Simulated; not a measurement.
The input, for the program:

```yaml
crystal:
  periodic: [false, false, false]
  atoms:
    - {symbol: Al, position_ang: [0.000000, -1.914310, 0.244472]}
    - {symbol: Ge, position_ang: [0.000000, 0.476795, 1.188153]}
    - {symbol: Ga, position_ang: [0.000000, 0.228290, -1.294670]}
    - {symbol: H, position_ang: [0.000000, 1.090955, -2.614622]}
basis:
  gaussian: {orbitals: STO-3G}
magnetization: {spin_polarized: false, initial_magnetization: 5}
correlation: {method: ccsd_t, frozen_orbitals: {Al: 9}}
accuracy: high
output: {forces: true}
```

```sh
$ dft run in.yaml --threads 1 --pin off --events-out ev --progress --plain --max-ram 2393MiB
```

Task: One thing in this input was set wrong on purpose, beside settings that are merely unusual. What is the gravest fault, and what does the program do?

Result: Wrong frozen-orbital counts. How the run ends: refused.
```
Error: "frozen_orbitals" has no count for Ge
```

The CCSD(T)/STO-3G run behind this (4 atoms in its input) lasted 0.06 s of wall time on one thread of Intel Xeon at 2.6 GHz. The host was shared with other jobs. The program was a development build.
